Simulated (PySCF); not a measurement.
A molecule has these computed properties:

| Quantity | Result |
|---|---|
| highest occupied level (HF/def2-TZVPD, PySCF; gas phase, geometry PBE0-D3(BJ)/def2-TZVP) | -10.46 eV |
| highest occupied level (PBE/def2-TZVPD, PySCF; gas phase, geometry PBE-D3(BJ)/def2-TZVP) | -6.50 eV |
| dipole moment (ωB97X/def2-TZVPD, PySCF; gas phase, geometry PBE0-D3(BJ)/def2-TZVP) | 4.60 D |
| highest occupied level (CAM-B3LYP/def2-TZVPD, PySCF; gas phase, geometry PBE-D3(BJ)/def2-TZVP) | -9.04 eV |
| orbital gap (M06-2X/def2-TZVPD, PySCF; gas phase, geometry PBE-D3(BJ)/def2-TZVP) | 7.28 eV |
| dipole moment (M06-2X/def2-TZVPD, PySCF; gas phase, geometry PBE-D3(BJ)/def2-TZVP) | 4.94 D |
| orbital gap (CAM-B3LYP/def2-TZVPD, PySCF; gas phase, geometry PBE-D3(BJ)/def2-TZVP) | 7.52 eV |
| mean static polarisability (ωB97X/def2-TZVPD, PySCF; gas phase, geometry PBE0-D3(BJ)/def2-TZVP) | 41.5 bohr³ |
| mean static polarisability (PBE/def2-TZVPD, PySCF; gas phase, geometry PBE-D3(BJ)/def2-TZVP) | 44.3 bohr³ |

Task: Which substance is it?
(A) N2O (SMILES N#[N+][O-])
(B) SSn (SMILES [S]=[Sn])
(C) H3Sn+ (SMILES [SnH3+])
(D) OSn (SMILES [O]=[Sn])

Result: D, OSn (SMILES [O]=[Sn]). The others differ: N2O (SMILES N#[N+][O-]) has mean static polarisability 19.5 bohr³ (PBE/def2-TZVPD, PySCF; gas phase, geometry PBE0-D3(BJ)/def2-TZVP) and highest occupied level -8.38 eV (PBE/def2-TZVPD, PySCF; gas phase, geometry PBE0-D3(BJ)/def2-TZVP); SSn (SMILES [S]=[Sn]) has mean static polarisability 64.5 bohr³ (ωB97X/def2-TZVPD, PySCF; gas phase, geometry PBE-D3(BJ)/def2-TZVP) and mean static polarisability 66.8 bohr³ (PBE/def2-TZVPD, PySCF); H3Sn+ (SMILES [SnH3+]) has highest occupied level -14.87 eV (PBE/def2-TZVPD, PySCF; gas phase, geometry PBE0-D3(BJ)/def2-TZVPD) and mean static polarisability 30.4 bohr³ (PBE/def2-TZVPD, PySCF; gas phase, geometry PBE0-D3(BJ)/def2-TZVPD).
